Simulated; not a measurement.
## Lattice constants (Å) in related cells

A. Au (fcc, Fm-3m)
B. Ag (fcc, Fm-3m)

Plane-wave PAW calculations with the program, its default PAW set. Each column's cells are at rest at that level. No structure search was made; lower ones may exist. Distinct lengths of the conventional cell; for sheets those of the run's cell.

```csv
system,PBE
A,4.158
B,4.148
```

With PBE the first length of A exceeds that of B by 0.01 Å.
